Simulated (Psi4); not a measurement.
**MP2/aug-pcseg-0 (density fitting, density fitting for correlation, sweep point 1) run of CH5NSi (SMILES C[Si]N)**

What is the vertical singlet–triplet gap of CH5NSi at MP2/aug-pcseg-0 (density fitting, density fitting for correlation, sweep point 1)? Input form: a Python script.

Program for the calculation: Psi4 1.11.

## 1. Starting point

CH5NSi has 8 atoms, charge 0, and is taken as a singlet. SMILES: `C[Si]N`. The coordinates come from a PBE0-D4/def2-TZVP relaxation. This is one conformer, not always the lowest.

Bond lengths: C1–Si2 1.904 Å, Si2–N3 1.709 Å, C1–H4 1.094 Å, C1–H5 1.094 Å, C1–H6 1.098 Å, N3–H7 1.008 Å, N3–H8 1.010 Å. Angles: C1–Si2–N3 98.7°, Si2–C1–H4 115.0°, Si2–C1–H5 110.7°, Si2–C1–H6 107.9°, Si2–N3–H7 121.7°, Si2–N3–H8 126.1°, H4–C1–H5 108.8°, H4–C1–H6 108.0°, H5–C1–H6 106.1°, H7–N3–H8 112.1°.

## 2. A single-point energy at MP2/aug-pcseg-0 (density fitting, density fitting for correlation, sweep point 1)

Contents of job.py:

```python
import psi4

psi4.set_memory('1600 MB')
psi4.set_num_threads(1)
psi4.core.set_output_file('ch5nsi.out', False)

molecule = psi4.geometry("""
C     -1.24721924     1.55845713    -1.04331779
Si     1.82131804     1.23550294     0.80823586
N      1.76160269    -1.95473270     1.30523383
H     -1.93961489    -0.19237412    -1.89785195
H     -1.06297095     2.99219235    -2.52108362
H     -2.70495397     2.25822272     0.25681378
H      3.12031578    -2.83817967     2.30565484
H      0.42556632    -3.16661407     0.68086832
units au
symmetry c1
""")

psi4.set_options({
    'puream': True,
    'scf_type': 'df',
    'num_frozen_docc': 7,
})

energy_value = psi4.energy("mp2/aug-pcseg-0", molecule=molecule)
print('E =', round(energy_value, 9))
for k, v in sorted(psi4.core.scalar_variables().items()):
    print(f'{k:45s} {v:18.10f}')
```

Launch:

```bash
$ python job.py
```

ch5nsi.out (excerpt; [...] marks lines left out):

```text
[...]
  Running in c1 symmetry.
[...]
  Nuclear repulsion =  100.369090676584037
[...]
  Multiplicity = 1
[...]
  Nalpha       = 16
  Nbeta        = 16
[...]
    Number of basis functions: 58
[...]
   @DF-RHF iter   1:  -383.37066515495513   -5.71871e-01   9.91720e-03 DIIS/ADIIS
[...]
   @DF-RHF iter  11:  -383.53199832297929   -1.47793e-12   3.94562e-09 DIIS
[...]
    Orbital Energies [Eh]
    ---------------------
    Doubly Occupied:
       1A    -68.738835     2A    -15.563099     3A    -11.208433
       4A     -6.052516     5A     -4.254651     6A     -4.253846
       7A     -4.252870     8A     -1.146575     9A     -0.942770
      10A     -0.684776    11A     -0.675524    12A     -0.560112
      13A     -0.554154    14A     -0.485345    15A     -0.434368
      16A     -0.315894
[...]
  @DF-RHF Final Energy:  -383.53199832297929
   => Energetics <=
    Nuclear Repulsion Energy =            100.3690906765840367
    One-Electron Energy =                -727.5546395296605624
    Two-Electron Energy =                 243.6535505300972204
    Total Energy =                       -383.5319983229792911
[...]
 Multipole Moments:
 ------------------------------------------------------------------------------------
     Multipole            Electronic (a.u.)      Nuclear  (a.u.)        Total (a.u.)
 ------------------------------------------------------------------------------------
 L = 1.  Multiply by 2.5417464519 to convert [e a0] to [Debye]
 Dipole X            :          3.1924937           -3.5216502           -0.3291565
 Dipole Y            :          0.8752029           -1.5048370           -0.6296341
 Dipole Z            :          1.6460738           -1.7229946           -0.0769208
 Magnitude           :                                                    0.7146327
[...]
```

Standard output:

```text
E = -383.787236738
CURRENT CORRELATION ENERGY                         -0.2552384152
CURRENT ENERGY                                   -383.7872367381
CURRENT REFERENCE ENERGY                         -383.5319983230
CUSTOM SCS-MP2 CORRELATION ENERGY                  -0.2582358772
CUSTOM SCS-MP2 TOTAL ENERGY                      -383.7902342002
DD SOLVATION ENERGY                                 0.0000000000
HF KINETIC ENERGY                                 383.6925663251
HF POTENTIAL ENERGY                              -767.2245646481
HF TOTAL ENERGY                                  -383.5319983230
HF VIRIAL RATIO                                     1.9995815191
MP2 CORRELATION ENERGY                             -0.2552384152
MP2 DOUBLES ENERGY                                 -0.2552384152
MP2 OPPOSITE-SPIN CORRELATION ENERGY               -0.1997958525
MP2 SAME-SPIN CORRELATION ENERGY                   -0.0554425627
MP2 SINGLES ENERGY                                 -0.0000000000
MP2 TOTAL ENERGY                                 -383.7872367381
NUCLEAR REPULSION ENERGY                          100.3690906766
ONE-ELECTRON ENERGY                              -727.5546395297
PCM POLARIZATION ENERGY                             0.0000000000
PE ENERGY                                           0.0000000000
SCF ITERATION ENERGY                             -383.5319983230
SCF ITERATIONS                                     11.0000000000
SCF TOTAL ENERGY                                 -383.5319983230
SCS-MP2 CORRELATION ENERGY                         -0.2582358772
SCS-MP2 TOTAL ENERGY                             -383.7902342002
TWO-ELECTRON ENERGY                               243.6535505301
```

Run time: 2.5 s. Hardware: 1 thread of Intel Xeon Platinum 8223CL at 3.00GHz (Skylake/Cascade Lake), shared host; peak memory 0.19 GiB.

## 3. The triplet, same level

Contents of calc.py:

```python
import psi4

psi4.set_memory('1600 MB')
psi4.set_num_threads(1)
psi4.core.set_output_file('ch5nsi.out', False)

m = psi4.geometry("""
0 3
C     -1.24721924     1.55845713    -1.04331779
Si     1.82131804     1.23550294     0.80823586
N      1.76160269    -1.95473270     1.30523383
H     -1.93961489    -0.19237412    -1.89785195
H     -1.06297095     2.99219235    -2.52108362
H     -2.70495397     2.25822272     0.25681378
H      3.12031578    -2.83817967     2.30565484
H      0.42556632    -3.16661407     0.68086832
units bohr
symmetry c1
""")

options = {'reference': 'uhf', 'puream': True, 'scf_type': 'df', 'num_frozen_docc': 7, 'maxiter': 100}
psi4.set_options(options)

energy_value = psi4.energy('mp2/aug-pcseg-0')
print(f'mp2/aug-pcseg-0 energy: {energy_value:.10f} Eh')
```

Launch:

```bash
$ python calc.py
```

ch5nsi.out (excerpt; [...] marks lines left out):

```text
[...]
  Running in c1 symmetry.
[...]
  Nuclear repulsion =  100.369090676584037
[...]
  Multiplicity = 3
[...]
  Nalpha       = 17
  Nbeta        = 15
[...]
    Number of basis functions: 58
[...]
   @DF-UHF iter   1:  -383.29131072122237   -4.92517e-01   1.00550e-02 ADIIS/DIIS
[...]
   @DF-UHF iter  14:  -383.46245382680689   -3.92220e-12   7.61751e-09 DIIS
[...]
   @S^2 Observed:                2.003993683E+00
[...]
    Orbital Energies [Eh]
    ---------------------
    Alpha Occupied:
       1A    -68.755506     2A    -15.536898     3A    -11.223899
       4A     -6.071929     5A     -4.281441     6A     -4.279183
       7A     -4.272077     8A     -1.132225     9A     -0.948648
      10A     -0.700565    11A     -0.658450    12A     -0.570079
      13A     -0.561894    14A     -0.499737    15A     -0.450340
      16A     -0.404574    17A     -0.236960
    Alpha Virtual:
      18A      0.045413    19A      0.051188    20A      0.064689
      21A      0.075066    22A      0.084226    23A      0.088723
      24A      0.099780    25A      0.110383    26A      0.113106
[...]
  @DF-UHF Final Energy:  -383.46245382680689
   => Energetics <=
    Nuclear Repulsion Energy =            100.3690906765840367
    One-Electron Energy =                -727.4640853119949497
    Two-Electron Energy =                 243.6325408086040056
    Total Energy =                       -383.4624538268068932
  UHF NO Occupations:
  HONO-2 :   15  A 1.9990507
  HONO-1 :   16  A 1.0000000
  HONO-0 :   17  A 1.0000000
  LUNO+0 :   18  A 0.0009493
  LUNO+1 :   19  A 0.0006970
[...]
 Multipole Moments:
 ------------------------------------------------------------------------------------
     Multipole            Electronic (a.u.)      Nuclear  (a.u.)        Total (a.u.)
 ------------------------------------------------------------------------------------
 L = 1.  Multiply by 2.5417464519 to convert [e a0] to [Debye]
 Dipole X            :          3.5583465           -3.5216502            0.0366962
 Dipole Y            :          1.4742246           -1.5048370           -0.0306124
 Dipole Z            :          1.8016239           -1.7229946            0.0786293
 Magnitude           :                                                    0.0920125
[...]
```

Standard output:

```text
mp2/aug-pcseg-0 energy: -383.7018358370 Eh
```

It took 2.5 s on 1 thread of Intel Xeon Platinum 8223CL at 3.00GHz (Skylake/Cascade Lake), shared host; peak memory 0.19 GiB.

## 4. Results

Level: MP2/aug-pcseg-0 (density fitting, density fitting for correlation, sweep point 1), 7 core orbitals frozen.

| quantity | value |
| --- | --- |
| singlet: total energy | -383.78724 Eh |
| singlet: HOMO energy (Hartree–Fock orbitals) | -8.60 eV |
| singlet: LUMO energy (Hartree–Fock orbitals) | 1.18 eV |
| singlet: HOMO–LUMO gap (Hartree–Fock orbitals) | 9.77 eV |
| singlet: correlation energy (7 core orbitals frozen) | -255.2 mEh |
| triplet: total energy | -383.70184 Eh |
| triplet: HOMO energy (Hartree–Fock orbitals) (highest over α and β) | -6.45 eV |
| triplet: LUMO energy (Hartree–Fock orbitals) (lowest over α and β) | -0.13 eV |
| triplet: correlation energy (7 core orbitals frozen) | -239.4 mEh |
| triplet: ⟨S²⟩ of the reference determinant | 2.004 |
| vertical energy of the triplet above the singlet | 2.324 eV |

At this shape the triplet lies 2.32 eV (54 kcal/mol) above the singlet.
